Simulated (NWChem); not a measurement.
# H3Si (SMILES [SiH3]): ROM05-2X-D3(0)/CRENBL (core potential, then freq 1)

Wanted: a geometry optimisation of H3Si. 

The results are computed with NWChem 7.3.0.

**1. The structure to begin with**

The species is H3Si (4 atoms), typed as a doublet with charge 0. SMILES: `[SiH3]`. The shape comes from GFN2-xTB, which is rough for such elements, and wasn't checked as a minimum. The run starts from this shape.

Bond lengths: Si1–H2 1.448 Å, Si1–H3 1.448 Å, Si1–H4 1.448 Å. Angles: H2–Si1–H3 115.4°, H2–Si1–H4 115.4°, H3–Si1–H4 115.4°.

**2. A structure relaxation at ROM05-2X-D3(0)/CRENBL (core potential, then freq 1)**

mymol.nw reads:

```
START mymol
memory 2200 mb

GEOMETRY units angstroms noautoz
 Si     0.206560    -0.018900    -0.115090
 H      0.587110     0.661780     1.105640
 H     -0.194960    -1.401590     0.043390
 H     -0.598710     0.758710    -1.033940
END

BASIS spherical bse
 * library CRENBL
END

ECP bse
 Si library CRENBL
END

DFT
 xc m05-2x
 mult 2
 rodft
 cgmin
 disp vdw 3
 grid medium
 maxiter 200
 mulliken
 noprint "final vectors analysis"
END

DRIVER
 maxiter 30
 xyz mymol
END

TASK dft optimize
TASK dft frequencies
```

Run with:

```sh
$ nwchem mymol.nw > mymol.out
```

What it wrote:

```text
Northwest Computational Chemistry Package (NWChem) 7.3.0
             --------------------------------------------------------

           Job information
           ---------------

    nwchem branch   = 7.3.0
    use scalapack   = T
    input           = mymol.nw
    prefix          = mymol.
    data base       = ./mymol.db
    status          = startup
    nproc           =        1

           Memory information
           ------------------

    heap     =     72089594 doubles =      550.0 Mbytes
    stack    =     72089599 doubles =      550.0 Mbytes
    global   =    144179200 doubles =     1100.0 Mbytes (distinct from heap & stack)
    total    =    288358393 doubles =     2200.0 Mbytes
    verify   = yes
    hardfail = no

           Directory information
           ---------------------

  0 permanent = .
  0 scratch   = .

                                NWChem Input Module
                                -------------------

 Scaling coordinates for geometry "geometry" by  1.889725989
 (inverse scale =  0.529177249)

 C3  symmetry detected

                             Geometry "geometry" -> ""
                             -------------------------

 Output coordinates in angstroms (scale by  1.889725989 to convert to a.u.)

  No.       Tag          Charge          X              Y              Z
 ---- ---------------- ---------- -------------- -------------- --------------
    1 Si                  14.0000     0.00000000    -0.00000000     0.05581477
    2 H                    1.0000     0.43974069    -1.34334047    -0.26046892
    3 H                    1.0000     0.94349662     1.05249684    -0.26046892
    4 H                    1.0000    -1.38323732     0.29084362    -0.26046892

      Atomic Mass
      -----------

      Si                27.976930
      H                  1.007825

 Effective nuclear repulsion energy (a.u.)      15.9928708061

            Nuclear Dipole moment (a.u.)
            ----------------------------
        X                 Y               Z
 ---------------- ---------------- ----------------
     0.0000000000     0.0000000000    -0.0000000000

      Symmetry information
      --------------------

 Group name             C3
 Group number              5
 Group order               3
 No. of unique centers     2

      Symmetry unique atoms

     1    2

            XYZ format geometry
            -------------------
     4
 geometry
 Si                    0.00000000    -0.00000000     0.05581477
 H                     0.43974069    -1.34334047    -0.26046892
 H                     0.94349662     1.05249684    -0.26046892
 H                    -1.38323732     0.29084362    -0.26046892

 ==============================================================================
                                internuclear distances
 ------------------------------------------------------------------------------
       center one      |      center two      | atomic units |  angstroms
 ------------------------------------------------------------------------------
    2 H                |   1 Si               |     2.73715  |     1.44844
    3 H                |   1 Si               |     2.73715  |     1.44844
    4 H                |   1 Si               |     2.73715  |     1.44844
 ------------------------------------------------------------------------------
                         number of included internuclear distances:          3
 ==============================================================================

 ==============================================================================
                                 internuclear angles
 ------------------------------------------------------------------------------
        center 1       |       center 2       |       center 3       |  degrees
 ------------------------------------------------------------------------------
    2 H                |   1 Si               |   3 H                |   115.37
    2 H                |   1 Si               |   4 H                |   115.37
    3 H                |   1 Si               |   4 H                |   115.37
 ------------------------------------------------------------------------------
                            number of included internuclear angles:          3
 ==============================================================================

 Summary of "ao basis" -> "" (spherical)
 ------------------------------------------------------------------------------
       Tag                 Description            Shells   Functions and Types
 ---------------- ------------------------------  ------  ---------------------
 *                           CRENBL                   on all atoms

                 ECP       "ecp basis" -> "" (cartesian)
                -----
  [basis functions not shown]

                           NWChem Geometry Optimization
                           ----------------------------

[... 111 lines left out ...]
          Convergence on energy requested:  1.00D-06
[... 25 lines left out ...]
          Convergence aids based upon iterative change in
[... 57 lines left out ...]
         Quadratically convergent ROKS
[... 19 lines left out ...]
           Coulomb energy =        7.591830988786
[... 25 lines left out ...]
          Convergence on gradient requested:  5.00D-04
[... 69 lines left out ...]
@ ---- ---------------- -------- -------- -------- -------- -------- --------
[... 58 lines left out ...]
          Spatial weights used:  Erf1
[... 51 lines left out ...]
 Convergence threshold     :          5.000E-04
[... 18 lines left out ...]
    Exchange-Corr. energy =       -1.021843778807
[... 88 lines left out ...]
          Convergence on energy requested:  1.00D-06
[... 25 lines left out ...]
          Convergence aids based upon iterative change in
[... 63 lines left out ...]
         Total DFT energy =       -5.553727495798
[... 25 lines left out ...]
          Convergence on energy requested:  1.00D-06
[... 25 lines left out ...]
          Convergence aids based upon iterative change in
[... 84 lines left out ...]
          Convergence on gradient requested:  5.00D-04
[... 69 lines left out ...]
         Quadratically convergent ROKS
[... 18 lines left out ...]
           Coulomb energy =        7.466195724198
[... 37 lines left out ...]
            Nuclear Dipole moment (a.u.)
[... 75 lines left out ...]
          Convergence Information
[... 51 lines left out ...]
 Final Fock-matrix accuracy:          1.000E-08
[... 16 lines left out ...]
 Nuclear repulsion energy =        4.873529771543
[... 45 lines left out ...]
          Convergence Information
[... 85 lines left out ...]
          Convergence on density requested:  1.00D-05
[... 25 lines left out ...]
          total energy or number of iterations.
[... 61 lines left out ...]
      One electron energy =      -16.889280800207
[... 12 lines left out ...]
 new step= 1.34                   predicted energy=     -5.553911
[... 99 lines left out ...]
          Spatial weights used:  Erf1
[... 51 lines left out ...]
 Convergence threshold     :          5.000E-04
[... 16 lines left out ...]
    Exchange-Corr. energy =       -1.015835048585
[... 44 lines left out ...]
          Spatial weights used:  Erf1
[... 87 lines left out ...]
          Convergence on energy requested:  1.00D-06
[... 25 lines left out ...]
          Convergence aids based upon iterative change in
[... 61 lines left out ...]
         Total DFT energy =       -5.553910886804
[... 12 lines left out ...]
     step= 1.00 grad=-9.4D-08 hess= 4.5D-08 energy=     -5.553911 mode=accept
[... 79 lines left out ...]
          Convergence on energy requested:  1.00D-06
[... 25 lines left out ...]
          Convergence aids based upon iterative change in
[... 77 lines left out ...]
            Nuclear Dipole moment (a.u.)
[... 112 lines left out ...]
          Convergence Information
[... 51 lines left out ...]
 Final Fock-matrix accuracy:          1.000E-08
[... 14 lines left out ...]
 Nuclear repulsion energy =        4.871253923525
[... 23 lines left out ...]
 Nuclear repulsion energy =        4.871263180958
[... 25 lines left out ...]
 Nuclear repulsion energy =        4.871263342554
[... 25 lines left out ...]
 Nuclear repulsion energy =        4.871263203862
[... 25 lines left out ...]
 Nuclear repulsion energy =        4.871263319650
[... 25 lines left out ...]
 Nuclear repulsion energy =        4.866610110658
[... 25 lines left out ...]
 Nuclear repulsion energy =        4.875860383595
[... 25 lines left out ...]
 Nuclear repulsion energy =        4.876667510559
[... 25 lines left out ...]
 Nuclear repulsion energy =        4.865870614101
[... 25 lines left out ...]
 Nuclear repulsion energy =        4.870110922001
[... 25 lines left out ...]
 Nuclear repulsion energy =        4.872381059868
[... 25 lines left out ...]
 Nuclear repulsion energy =        4.872788429622
[... 25 lines left out ...]
 Nuclear repulsion energy =        4.869705005309
[... 3 lines left out ...]
 Numeric. integr. density =        6.999999840416

     Total iterative time =      0.3s

                         DFT ENERGY GRADIENTS

    atom               coordinates                        gradient
                 x          y          z           x          y          z
   1 Si      0.000000   0.000000   0.317599    0.000541  -0.000105   0.000339
   2 H       0.839167  -2.563527  -0.562923    0.000000   0.000000   0.000000
   3 H       1.800496   2.008504  -0.562923   -0.000062  -0.000014  -0.000042
   4 H      -2.639663   0.555023  -0.572923   -0.000426   0.000082  -0.000261

  finite difference hessian delta =    1.0000000000000000E-002

              1        2        3        4        5        6        7        8
    1    0.2625  -0.0000   0.0000  -0.0356   0.0394   0.0180  -0.0816  -0.0666
    2   -0.0000   0.2625  -0.0000   0.0401  -0.1428  -0.0551  -0.0659  -0.0968
    3    0.0000  -0.0000   0.0902   0.0124  -0.0379  -0.0299   0.0266   0.0297
[... 8 lines of this table left out ...]
   12   -0.0568   0.0120  -0.0299   0.0059  -0.0034   0.0031   0.0058  -0.0004

              9       10       11       12
    1    0.0387  -0.1504   0.0262  -0.0568
    2    0.0432   0.0269  -0.0280   0.0120
    3   -0.0299  -0.0390   0.0082  -0.0299
[... 8 lines of this table left out ...]
   12    0.0031   0.0477  -0.0096   0.0237

  triangle hessian written to ./mymol.hess

 Deleting state for dft with suffix hess
        ./mymol.movecs

  Vibrational analysis via the FX method

  See chapter 2 in "Molecular Vibrations" by Wilson, Decius and Cross

  Vib: Default input used

  Nuclear Hessian passed symmetry test

 ---------------------------- Atom information ----------------------------
     atom    #        X              Y              Z            mass
 --------------------------------------------------------------------------
    Si       1  0.0000000D+00  1.0371692D-61  3.1759926D-01  2.7976930D+01
    H        2  8.3916714D-01 -2.5635271D+00 -5.6292309D-01  1.0078250D+00
    H        3  1.8004960D+00  2.0085036D+00 -5.6292309D-01  1.0078250D+00
    H        4 -2.6396631D+00  5.5502348D-01 -5.6292309D-01  1.0078250D+00
 --------------------------------------------------------------------------

          ----------------------------------------------------
          MASS-WEIGHTED NUCLEAR HESSIAN (Hartree/Bohr/Bohr/Kamu)
          ----------------------------------------------------

               1            2            3            4            5            6            7            8            9           10
   ----- ----- ----- ----- -----
    1    9.38108D+00
    2   -9.49459D-17  9.38108D+00
    3    4.03682D-20 -1.00920D-20  3.22312D+00
    4   -6.69789D+00  7.54998D+00  2.33894D+00  3.22870D+01
[... 7 lines of this table left out ...]
   12   -1.06884D+01  2.25144D+00 -5.62541D+00  5.84074D+00 -3.38075D+00  3.08960D+00  5.73769D+00 -3.94315D-01  3.08960D+00  4.73345D+01

              11           12
   ----- ----- ----- ----- -----
   11    2.44659D+01
   12   -9.54934D+00  2.34713D+01

          -------------------------------------------------
          NORMAL MODE EIGENVECTORS IN CARTESIAN COORDINATES
          -------------------------------------------------
                 (Frequencies expressed in cm-1)

                    1           2           3           4           5           6

 Frequency       -136.28     -136.28      -24.40      107.02      114.17      114.17

           1    -0.04064     0.11140    -0.00000     0.00000    -0.11451     0.07638
[... 10 lines of this table left out ...]
          12     0.42298    -0.26445    -0.17249     0.05130    -0.54705     0.01598

                    7           8           9          10          11          12

 Frequency        735.94      911.89      911.89     2145.64     2209.21     2209.21

           1    -0.00000    -0.01398    -0.03018     0.00000    -0.04017     0.00400
[... 10 lines of this table left out ...]
          12     0.52379     0.12507     0.18045    -0.15495     0.25269     0.03280

        Vibrational analysis via the FX method
  --- with translations and rotations projected out ---
  --- via the Eckart algorithm                      ---
 Projected Nuclear Hessian trans-rot subspace norm:6.9413D-34
                         (should be close to zero!)

          --------------------------------------------------------
          MASS-WEIGHTED PROJECTED HESSIAN (Hartree/Bohr/Bohr/Kamu)
          --------------------------------------------------------

               1            2            3            4            5            6            7            8            9           10
   ----- ----- ----- ----- -----
    1    9.48029D+00
    2    8.43091D-12  9.48029D+00
    3    6.21321D-12  6.00251D-12  3.21443D+00
    4   -6.55798D+00  7.46841D+00  2.33926D+00  3.15714D+01
[... 7 lines of this table left out ...]
   12   -1.06376D+01  2.23668D+00 -5.64534D+00  5.01220D+00 -2.13889D+00  3.68273D+00  5.32897D+00 -1.00092D-01  3.68273D+00  4.57054D+01

              11           12
   ----- ----- ----- ----- -----
   11    2.36393D+01
   12   -9.54554D+00  2.23784D+01

 center of mass
 --------------
 x =   0.00000000 y =  -0.00000000 z =   0.23172175

 moments of inertia (a.u.)
 ------------------
          13.114742474408           0.000000000000           0.000000000000
           0.000000000000          13.114742474408          -0.000000000000
           0.000000000000          -0.000000000000          21.998418640560

 Rotational Constants
 --------------------
 A=   4.590267 cm-1  (  6.604223 K)
 B=   4.590267 cm-1  (  6.604223 K)
 C=   2.736568 cm-1  (  3.937223 K)

 Temperature                      =   298.15K
 frequency scaling parameter      =   1.0000

 Zero-Point correction to Energy  =   12.964 kcal/mol  (  0.020660 au)
 Thermal correction to Energy     =   14.873 kcal/mol  (  0.023701 au)
 Thermal correction to Enthalpy   =   15.465 kcal/mol  (  0.024645 au)

 Total Entropy                    =   50.562 cal/mol-K
   - Translational                =   36.211 cal/mol-K (mol. weight =  31.0004)
   - Rotational                   =   13.799 cal/mol-K (symmetry #  =        3)
   - Vibrational                  =    0.552 cal/mol-K

 Cv (constant volume heat capacity) =    7.751 cal/mol-K
   - Translational                  =    2.979 cal/mol-K
   - Rotational                     =    2.979 cal/mol-K
   - Vibrational                    =    1.792 cal/mol-K

          -------------------------------------------------
          NORMAL MODE EIGENVECTORS IN CARTESIAN COORDINATES
          -------------------------------------------------
             (Projected Frequencies expressed in cm-1)

                    1           2           3           4           5           6

 P.Frequency       -0.00       -0.00       -0.00        0.00        0.00        0.00

           1     0.01975     0.02247    -0.00236    -0.00542     0.17858     0.00086
[... 10 lines of this table left out ...]
          12     0.41049     0.28615     0.51522    -0.26614     0.01405     0.01345

                    7           8           9          10          11          12

 P.Frequency      738.57      893.42      893.42     2145.33     2201.19     2201.19

           1     0.00000     0.00622    -0.03534     0.00000    -0.04044     0.00070
[... 10 lines of this table left out ...]
          12     0.52397    -0.08068     0.20123    -0.15474     0.23995     0.04613
 vib:animation  F

 Task  times  cpu:        5.7s     wall:        5.7s
 Total times  cpu:        7.3s     wall:        7.3s
```

It took 7.8 s on 1 thread of AMD EPYC 9R45 (Zen 5), shared host; peak memory 0.12 GiB.

Step by step:

```csv
step,energy from the first frame kept (eV),largest force (eV/Å)
0,0.0000,1.1028
1,-0.1052,0.2028
2,-0.1091,0.1128
3,-0.1101,0.0037
4,-0.1101,0.0002
```

After the run. Bond lengths: Si1–H2 1.502 Å, Si1–H3 1.502 Å, Si1–H4 1.502 Å. Angles: H2–Si1–H3 110.8°, H2–Si1–H4 110.8°, H3–Si1–H4 110.8°.

**3. Summary of results**

Level: ROM05-2X-D3(0)/CRENBL (core potential, then freq 1).

| quantity | value |
| --- | --- |
| total energy at the end | -5.55391 Eh |
| dispersion energy | -0.02 kJ/mol |

At the final geometry: Bond lengths: Si1–H2 1.502 Å, Si1–H3 1.502 Å, Si1–H4 1.502 Å. Angles: H2–Si1–H3 110.8°, H2–Si1–H4 110.8°, H3–Si1–H4 110.8°. The optimisation took 5 steps and changed the energy by -0.110 eV.
